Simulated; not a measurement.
System: rock-salt HfC. Method: r²SCAN50 (plane waves, PAW).

Input file:

Input:
```yaml
crystal:
  lattice:
    - [0.0, 2.3194479294, 2.3194479294]
    - [2.3194479294, 0.0, 2.3194479294]
    - [2.3194479294, 2.3194479294, 0.0]
  atoms:
    - { symbol: Hf, position: [0.0, 0.0, 0.0] }
    - { symbol: C, position: [0.5, 0.5, 0.5] }
basis:
  ecutwfc: 520
  ecutrho_ratio: 4
  xc_grid: 3
kpoints:
  mp_grid: { grid: [10, 10, 10] }
hamiltonian:
  xc: r2scan50
  dispersion: none
  pseudopotentials: { kind: paw }
scf:
  occupations: { method: fermi_dirac, width: 0.05 }
  convergence: { dr2_threshold: 0.0000000002 }
output:
  forces: true
  stress: true
  eigenvalues: true
```

Excerpt of the program's output:

```
WARN output.stress: scf.exx.energy_threshold = 1e-6 eV is looser than the 2e-8 eV advised for a stress under a hybrid functional (1e-8 eV for each atom of the …
Crystal: 2 atoms, lattice volume = 24.957 Å³
Basis set: ecut = 520 eV, 645 PW (Γ), exchange–correlation on 75×75×75 points (27 copies of the dense FFT grid, shifted against one another)
Bands: 19, of which v1, the nominal top of the filled ones, is band 15 counted from 1 (14 counted from 0)
Symmetry: 48 space group operations
Space group: Fm-3m (ITA 225), of the structure as read, at distance tolerance 2.9e-5 Å
k-points: 47 of 1000
Functional: x = r2scan, c = r2scan; τ floored in thin density (d = 2e-4 eV/Å³), warm-up for x = 0.5 r2scan + 0.5 exact, c = r2scan; τ floored in thin density (d = 2e-4 eV/Å³)
SCF iter   1: F=—  HF=-15986.882575 eV  |F-HF|=—  |Δ(HF+E_count)|=         —  Δρ=1.04e-2  dr2=1.78e-2  dr2_τ=1.38e-1
SCF iter   2: F=—  HF=-15986.908441 eV  |F-HF|=—  |Δ(HF+E_count)|=   2.59e-2  Δρ=6.40e-3  dr2=1.20e-2  dr2_τ=1.24e-3
  ...
SCF 1 converged in 9 iterations: F = -15986.907243 eV  dr2 = 1.34e-10
Crystal: 2 atoms, lattice volume = 24.957 Å³
Initial density: handed on by an earlier stage of this run
Functional: x = 0.5 r2scan + 0.5 exact, c = r2scan; τ floored in thin density (d = 2e-4 eV/Å³)
SCF 2 converged in 8 iterations: F = -15978.026173 eV  dr2 = 9.44e-12
Crystal: 2 atoms, lattice volume = 24.957 Å³
SCF 3 converged in 6 iterations: F = -15978.101772 eV  dr2 = 6.97e-11
Crystal: 2 atoms, lattice volume = 24.957 Å³
Crystal: 2 atoms, lattice volume = 24.957 Å³
Crystal: 2 atoms, lattice volume = 24.957 Å³
SCF iter   3: F=—  HF=-15978.106969 eV  |F-HF|=—  |Δ(HF+E_count)|=  2.55e-11  Δρ=1.99e-7  dr2=3.74e-10  dr2_τ=8.23e-13
SCF iter   4: F=-15978.106969 eV  HF=-15978.106969 eV  |F-HF|=4.91e-11  |Δ(HF+E_count)|=   2.42e-9  Δρ=6.40e-7  dr2=8.42e-11  dr2_τ=7.68e-12
SCF 6 converged in 4 iterations: F = -15978.106969 eV  dr2 = 8.42e-11
Free energy (F): -15978.106969 eV
Internal energy: -15978.106952 eV  (E = F + TS)
E sigma→0 (E₀):  -15978.106961 eV
Fermi energy:    19.766060 eV
--- Forces (eV/Å), atoms counted from 1 ---
  atom   1  Hf    -0.00000000     0.00000000     0.00000000
  atom   2  C      0.00000000     0.00000000     0.00000000
--- Stress (GPa, compression-positive) ---
       -0.162233      -0.000000      -0.000000
        0.000000      -0.162233       0.000000
        0.000000      -0.000000      -0.162233
  P = ⅓ Tr σ = -0.1622 GPa (-1.622 kbar)
```

The cell is one volume of an energy–volume scan, very close to the minimum, as the small pressure shows.

The PAW data were made under PBE.

Note: the run warned that the count of filled bands differs between k points.

The program is an electronic-structure code.
